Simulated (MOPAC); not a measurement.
**MNDOD run of C3H4N2O (SMILES NC1=NC=C1O)**

What is the adiabatic ionisation energy of C3H4N2O at MNDOD? 

The calculation is run with MOPAC 23.2.5.

2 further runs of the same task are left out: 2 set aside as unsound or not needed.

## 1. The structure to begin with

C3H4N2O has 10 atoms, charge 0, and is taken as a singlet. As SMILES, `NC1=NC=C1O`. All atoms were displaced at random from a relaxed shape. The run starts from this shape.

Bond lengths: N1–C2 1.351 Å, C2–N3 1.270 Å, N3–C4 1.554 Å, C2–C5 1.532 Å, C4–C5 1.322 Å, C5–O6 1.334 Å, N1–H7 1.005 Å, N1–H8 1.002 Å, C4–H9 1.083 Å, O6–H10 0.954 Å. Some angles: N1–C2–N3 132.4°, N1–C2–C5 131.0°, N3–C2–C5 96.5°, C2–N3–C4 85.5°, N3–C4–C5 93.3°, C2–C5–C4 84.7°, C2–C5–O6 132.6°, C4–C5–O6 142.7°, C2–N1–H7 117.8°, C2–N1–H8 120.6°. A long bond or contact: C2–C4 1.928 Å.

## 2. A structure relaxation at MNDOD

The input, calc.mop:

```
EF GNORM=0.05 CYCLES=300 DISP MULLIK PRECISE MNDOD THREADS=1 AUX(PRECISION=6)
C3H4N2O, MNDOD

N     -0.043385    -1.758048    -0.660853
C      0.082114    -0.701978     0.172783
N      0.406631    -0.610764     1.397128
C      0.272318     0.923605     1.192506
C     -0.037106     0.802723    -0.087387
O     -0.345940     1.509788    -1.175115
H      0.041610    -2.679133    -0.267779
H     -0.394869    -1.635292    -1.591099
H      0.435651     1.684502     1.946018
H     -0.321607     2.443783    -0.979942
```

Launch:

```sh
$ mopac calc.mop
```

calc.out:

```text
MOPAC v23.2.5
MNDOD CALCULATION RESULTS

 *  MNDOD      - The MNDOD Hamiltonian to be used
 *  PRECISE    - TIGHTER CRITERIA TO BE USED
 *  EF         - USE EF ROUTINE FOR MINIMUM SEARCH
 *  THREADS=1  - MULTI-THREADING NOT USED
 *  CYCLES=    - DO A MAXIMUM OF 300 STEPS
 *  GNORM      - EXIT WHEN GRADIENT NORM DROPS BELOW 0.050
 *  AUX        - OUTPUT AUXILIARY INFORMATION
 *  DISP       - PRINT DISPERSION AND HYDROGEN BOND ENERGIES
 *  MULLIK     - THE MULLIKEN ANALYSIS TO BE PERFORMED
EF GNORM=0.05 CYCLES=300 DISP MULLIK PRECISE MNDOD THREADS=1 AUX(PRECISION=6)
 C3H4N2O, MNDOD

   ATOM   CHEMICAL          X               Y               Z
  NUMBER   SYMBOL      (ANGSTROMS)     (ANGSTROMS)     (ANGSTROMS)

     1       N         -0.04338500  *  -1.75804800  *  -0.66085300  *
     2       C          0.08211400  *  -0.70197800  *   0.17278300  *
     3       N          0.40663100  *  -0.61076400  *   1.39712800  *
     4       C          0.27231800  *   0.92360500  *   1.19250600  *
     5       C         -0.03710600  *   0.80272300  *  -0.08738700  *
     6       O         -0.34594000  *   1.50978800  *  -1.17511500  *
     7       H          0.04161000  *  -2.67913300  *  -0.26777900  *
     8       H         -0.39486900  *  -1.63529200  *  -1.59109900  *
     9       H          0.43565100  *   1.68450200  *   1.94601800  *
    10       H         -0.32160700  *   2.44378300  *  -0.97994200  *

          CARTESIAN COORDINATES

    NO.       ATOM           X           Y           Z

     1         N         -0.0434     -1.7580     -0.6609
     2         C          0.0821     -0.7020      0.1728
     3         N          0.4066     -0.6108      1.3971
     4         C          0.2723      0.9236      1.1925
     5         C         -0.0371      0.8027     -0.0874
     6         O         -0.3459      1.5098     -1.1751
     7         H          0.0416     -2.6791     -0.2678
     8         H         -0.3949     -1.6353     -1.5911
     9         H          0.4357      1.6845      1.9460
    10         H         -0.3216      2.4438     -0.9799

           Empirical Formula: C3 H4 N2 O  =    10 atoms

      MOLECULAR POINT GROUP   :   Cs

      RHF CALCULATION, NO. OF DOUBLY OCCUPIED LEVELS = 16

          Geometry optimization using EF

          DIAGONAL MATRIX USED AS START HESSIAN

 CYCLE:     1 TIME:   0.000 TIME LEFT:  2.00D  GRAD.:   201.022 HEAT:  48.94636
 CYCLE:     2 TIME:   0.000 TIME LEFT:  2.00D  GRAD.:   175.471 HEAT:  46.04186
 CYCLE:     3 TIME:   0.008 TIME LEFT:  2.00D  GRAD.:    73.538 HEAT:  42.68553
 CYCLE:     4 TIME:   0.000 TIME LEFT:  2.00D  GRAD.:    37.853 HEAT:  41.77565
 CYCLE:     5 TIME:   0.000 TIME LEFT:  2.00D  GRAD.:    25.491 HEAT:  41.49430
 CYCLE:     6 TIME:   0.000 TIME LEFT:  2.00D  GRAD.:    40.163 HEAT:  41.46700
 CYCLE:     7 TIME:   0.000 TIME LEFT:  2.00D  GRAD.:    18.587 HEAT:  41.13547
 CYCLE:     8 TIME:   0.008 TIME LEFT:  2.00D  GRAD.:    22.860 HEAT:  41.08868
 CYCLE:     9 TIME:   0.000 TIME LEFT:  2.00D  GRAD.:    20.838 HEAT:  41.01219
 CYCLE:    10 TIME:   0.000 TIME LEFT:  2.00D  GRAD.:    18.361 HEAT:  40.92792
 CYCLE:    11 TIME:   0.000 TIME LEFT:  2.00D  GRAD.:    26.631 HEAT:  40.92196
 CYCLE:    12 TIME:   0.000 TIME LEFT:  2.00D  GRAD.:    19.093 HEAT:  40.78062
 CYCLE:    13 TIME:   0.000 TIME LEFT:  2.00D  GRAD.:    13.979 HEAT:  40.60809
 CYCLE:    14 TIME:   0.000 TIME LEFT:  2.00D  GRAD.:    21.688 HEAT:  40.42661
 CYCLE:    15 TIME:   0.000 TIME LEFT:  2.00D  GRAD.:    19.866 HEAT:  40.07717
 CYCLE:    16 TIME:   0.008 TIME LEFT:  2.00D  GRAD.:    16.589 HEAT:  39.66432
 CYCLE:    17 TIME:   0.000 TIME LEFT:  2.00D  GRAD.:    13.700 HEAT:  39.54487
 CYCLE:    18 TIME:   0.000 TIME LEFT:  2.00D  GRAD.:    10.789 HEAT:  39.48133
 CYCLE:    19 TIME:   0.000 TIME LEFT:  2.00D  GRAD.:     7.963 HEAT:  39.43818
 CYCLE:    20 TIME:   0.000 TIME LEFT:  2.00D  GRAD.:     5.341 HEAT:  39.41166
 CYCLE:    21 TIME:   0.008 TIME LEFT:  2.00D  GRAD.:     5.057 HEAT:  39.39510
 CYCLE:    22 TIME:   0.000 TIME LEFT:  2.00D  GRAD.:     3.655 HEAT:  39.38217
 CYCLE:    23 TIME:   0.000 TIME LEFT:  2.00D  GRAD.:     2.582 HEAT:  39.37255
 CYCLE:    24 TIME:   0.000 TIME LEFT:  2.00D  GRAD.:     3.040 HEAT:  39.35571
 CYCLE:    25 TIME:   0.000 TIME LEFT:  2.00D  GRAD.:     3.323 HEAT:  39.33891
 CYCLE:    26 TIME:   0.000 TIME LEFT:  2.00D  GRAD.:     2.560 HEAT:  39.32578
 CYCLE:    27 TIME:   0.000 TIME LEFT:  2.00D  GRAD.:     1.495 HEAT:  39.31892
 CYCLE:    28 TIME:   0.000 TIME LEFT:  2.00D  GRAD.:     1.328 HEAT:  39.31601
 CYCLE:    29 TIME:   0.008 TIME LEFT:  2.00D  GRAD.:     1.432 HEAT:  39.30947
 CYCLE:    30 TIME:   0.000 TIME LEFT:  2.00D  GRAD.:     1.179 HEAT:  39.30520
 CYCLE:    31 TIME:   0.000 TIME LEFT:  2.00D  GRAD.:     0.791 HEAT:  39.30248
 CYCLE:    32 TIME:   0.000 TIME LEFT:  2.00D  GRAD.:     0.677 HEAT:  39.30181
 CYCLE:    33 TIME:   0.000 TIME LEFT:  2.00D  GRAD.:     0.729 HEAT:  39.30033
 CYCLE:    34 TIME:   0.000 TIME LEFT:  2.00D  GRAD.:     0.711 HEAT:  39.29947
 CYCLE:    35 TIME:   0.000 TIME LEFT:  2.00D  GRAD.:     1.465 HEAT:  39.29585
 CYCLE:    36 TIME:   0.000 TIME LEFT:  2.00D  GRAD.:     1.030 HEAT:  39.29393
 CYCLE:    37 TIME:   0.008 TIME LEFT:  2.00D  GRAD.:     0.835 HEAT:  39.29063
 CYCLE:    38 TIME:   0.000 TIME LEFT:  2.00D  GRAD.:     0.949 HEAT:  39.28540
 CYCLE:    39 TIME:   0.000 TIME LEFT:  2.00D  GRAD.:     1.785 HEAT:  39.28024
 CYCLE:    40 TIME:   0.000 TIME LEFT:  2.00D  GRAD.:     1.673 HEAT:  39.27700
 CYCLE:    41 TIME:   0.000 TIME LEFT:  2.00D  GRAD.:     0.819 HEAT:  39.27360
 CYCLE:    42 TIME:   0.000 TIME LEFT:  2.00D  GRAD.:     0.575 HEAT:  39.27291
 CYCLE:    43 TIME:   0.000 TIME LEFT:  2.00D  GRAD.:     0.462 HEAT:  39.27229
 CYCLE:    44 TIME:   0.000 TIME LEFT:  2.00D  GRAD.:     0.304 HEAT:  39.27212
 CYCLE:    45 TIME:   0.000 TIME LEFT:  2.00D  GRAD.:     0.277 HEAT:  39.27196
 CYCLE:    46 TIME:   0.008 TIME LEFT:  2.00D  GRAD.:     0.328 HEAT:  39.27181
 CYCLE:    47 TIME:   0.000 TIME LEFT:  2.00D  GRAD.:     0.521 HEAT:  39.27144
 CYCLE:    48 TIME:   0.000 TIME LEFT:  2.00D  GRAD.:     0.742 HEAT:  39.27091
 CYCLE:    49 TIME:   0.000 TIME LEFT:  2.00D  GRAD.:     0.993 HEAT:  39.27004
 CYCLE:    50 TIME:   0.000 TIME LEFT:  2.00D  GRAD.:     0.916 HEAT:  39.26910
 CYCLE:    51 TIME:   0.000 TIME LEFT:  2.00D  GRAD.:     0.455 HEAT:  39.26868
 CYCLE:    52 TIME:   0.000 TIME LEFT:  2.00D  GRAD.:     0.620 HEAT:  39.26831
 CYCLE:    53 TIME:   0.000 TIME LEFT:  2.00D  GRAD.:     0.215 HEAT:  39.26820
 CYCLE:    54 TIME:   0.008 TIME LEFT:  2.00D  GRAD.:     0.026 HEAT:  39.26817

     GRADIENT =  0.02631 IS LESS THAN CUTOFF =  0.05000

 -------------------------------------------------------------------------------
 EF GNORM=0.05 CYCLES=300 DISP MULLIK PRECISE MNDOD THREADS=1 AUX(PRECISION=6)
 C3H4N2O, MNDOD

     GEOMETRY OPTIMISED USING EIGENVECTOR FOLLOWING (EF).
     SCF FIELD WAS ACHIEVED

                              MNDOD CALCULATION

          FINAL HEAT OF FORMATION =         39.26817 KCAL/MOL =     164.29804 KJ/MOL

          TOTAL ENERGY            =     -27075.36871 KCAL/MOL = ELECTRONIC ENERGY + CORE-CORE REPULSION
          ENERGY OF ATOMS         =      27114.63689 KCAL/MOL
                              SUM =         39.26817 KCAL/MOL
          DISPERSION ENERGY       =          0.00000 KCAL/MOL
                              SUM =         39.26817 KCAL/MOL = FINAL HEAT OF FORMATION

          TOTAL ENERGY            =      -1174.07609 EV
          ELECTRONIC ENERGY       =      -3836.90822 EV
          CORE-CORE REPULSION     =       2662.83213 EV
          COSMO AREA              =        115.17 SQUARE ANGSTROMS
          COSMO VOLUME            =         99.87 CUBIC ANGSTROMS

          GRADIENT NORM           =          0.02631          =       0.00832 PER ATOM
          IONIZATION POTENTIAL    =          8.530247 EV
          HOMO LUMO ENERGIES (EV) =         -8.530 -0.275
          NO. OF FILLED LEVELS    =         16
          MOLECULAR WEIGHT        =         84.0774         POINT GROUP:  C1

          MOLECULAR DIMENSIONS (Angstroms)

            Atom       Atom       Distance
            H    10    H     7     5.18966
            H     9    H     8     4.10338
            H     9    N     1     0.44640

          SCF CALCULATIONS        =         62

          WALL-CLOCK TIME         =      0.062 SECONDS
          COMPUTATION TIME        =      0.061 SECONDS

   ATOM   CHEMICAL          X               Y               Z
  NUMBER   SYMBOL      (ANGSTROMS)     (ANGSTROMS)     (ANGSTROMS)

     1       N          0.06961169  *  -1.80247923  *  -0.71334351  *
     2       C          0.07804306  *  -0.70455533  *   0.12012715  *
     3       N          0.39081227  *  -0.55930029  *   1.40171161  *
     4       C          0.27276425  *   0.91346663  *   1.23760426  *
     5       C         -0.05468436  *   0.81655039  *  -0.08471990  *
     6       O         -0.39014155  *   1.53239724  *  -1.15720619  *
     7       H         -0.06305424  *  -2.67822828  *  -0.23603486  *
     8       H         -0.59279334  *  -1.71986236  *  -1.46497772  *
     9       H          0.43966327  *   1.64809561  *   2.00073760  *
    10       H         -0.13599294  *   2.44372116  *  -1.06840721  *

                             CARTESIAN COORDINATES

   1    N        0.069611688    -1.802479235    -0.713343511
   2    C        0.078043060    -0.704555327     0.120127146
   3    N        0.390812272    -0.559300291     1.401711606
   4    C        0.272764246     0.913466633     1.237604259
   5    C       -0.054684358     0.816550388    -0.084719896
   6    O       -0.390141546     1.532397242    -1.157206186
   7    H       -0.063054238    -2.678228285    -0.236034856
   8    H       -0.592793341    -1.719862357    -1.464977723
   9    H        0.439663268     1.648095611     2.000737595
  10    H       -0.135992940     2.443721164    -1.068407209

           Empirical Formula: C3 H4 N2 O  =    10 atoms

      MOLECULAR POINT GROUP   :   C1

                  EIGENVALUES
 -44.54615 -40.69802 -35.08083 -27.23739 -24.17896 -20.57775 -18.80030 -18.49216
 -16.46607 -15.37348 -14.80611 -13.82080 -13.02829 -11.46219 -11.08554  -8.53025
  -0.27481   1.76733   2.35477   2.97809   4.12970   4.43403   4.54402   5.05826
   5.56624   6.06325   6.36161   6.77556

              NET ATOMIC CHARGES AND DIPOLE CONTRIBUTIONS

  ATOM NO.   TYPE          CHARGE      No. of ELECS.   s-Pop       p-Pop
    1          N          -0.218526        5.2185     1.53970     3.67883
    2          C           0.135303        3.8647     1.24418     2.62052
    3          N          -0.240054        5.2401     1.79693     3.44313
    4          C          -0.071123        4.0711     1.25229     2.81883
    5          C          -0.027411        4.0274     1.22017     2.80724
    6          O          -0.209138        6.2091     1.79846     4.41068
    7          H           0.156341        0.8437     0.84366
    8          H           0.152665        0.8473     0.84734
    9          H           0.121880        0.8781     0.87812
   10          H           0.200065        0.7999     0.79994
 DIPOLE           X         Y         Z       TOTAL
 POINT-CHG.    -0.522     0.161    -1.145     1.269
 HYBRID        -0.728     0.971    -0.254     1.240
 SUM           -1.251     1.131    -1.399     2.192

          ATOMIC ORBITAL ELECTRON POPULATIONS

     Atom    s        px        py        pz
    1  N   1.53970   1.52382   1.02483   1.13017
    2  C   1.24418   0.87043   0.85201   0.89808
    3  N   1.79693   1.25262   1.07683   1.11367
    4  C   1.25229   1.02561   0.91345   0.87976
    5  C   1.22017   1.06236   0.88282   0.86206
    6  O   1.79846   1.79082   1.20028   1.41958
    7  H   0.84366
    8  H   0.84734
    9  H   0.87812
   10  H   0.79994

           MULLIKEN POPULATION ANALYSIS

        MULLIKEN POPULATIONS AND CHARGES

      NO.  ATOM   POPULATION      CHARGE
        1    N     5.350313     -0.350313
        2    C     3.816183      0.183817
        3    N     5.262743     -0.262743
        4    C     4.086755     -0.086755
        5    C     4.020543     -0.020543
        6    O     6.290133     -0.290133
        7    H     0.792561      0.207439
        8    H     0.796704      0.203296
        9    H     0.831214      0.168786
       10    H     0.752851      0.247149

          Chemical-Potential Equalization

          Energy                    =                  NaN   kcal/mol
          Pot(1)                    =                  NaN   eV
          Dipole correction(1)      =                  NaN   au

 *                    *
 * JOB ENDED NORMALLY *
 *                    *

 TOTAL JOB TIME:             0.06 SECONDS

 == MOPAC DONE ==
```

Wall time 0.08 s (1 thread of Intel Xeon 6975P-C (Granite Rapids), shared host).

Step by step:

```csv
step,energy from the first frame kept (eV),largest force (eV/Å)
0,0.0000,5.2385
3,-0.3110,0.8067
6,-0.3387,0.3922
9,-0.3477,0.3477
12,-0.3616,0.3195
15,-0.4025,0.4298
18,-0.4123,0.1539
21,-0.4147,0.0831
24,-0.4166,0.0707
27,-0.4176,0.0299
30,-0.4182,0.0166
33,-0.4183,0.0128
36,-0.4187,0.0190
39,-0.4193,0.0440
42,-0.4195,0.0104
45,-0.4195,0.0077
48,-0.4196,0.0274
51,-0.4197,0.0185
53,-0.4197,0.0006
```

After the run. Bond lengths: N1–C2 1.378 Å, C2–N3 1.327 Å, N3–C4 1.487 Å, C2–C5 1.541 Å, C4–C5 1.366 Å, C5–O6 1.332 Å, N1–H7 1.006 Å, N1–H8 1.005 Å, C4–H9 1.072 Å, O6–H10 0.950 Å. Some angles: N1–C2–N3 132.3°, N1–C2–C5 134.9°, N3–C2–C5 92.3°, C2–N3–C4 89.0°, N3–C4–C5 93.2°, C2–C5–C4 85.4°, C2–C5–O6 131.2°, C4–C5–O6 143.3°, C2–N1–H7 114.0°, C2–N1–H8 113.0°.

(Continued in part 2 of 2.)
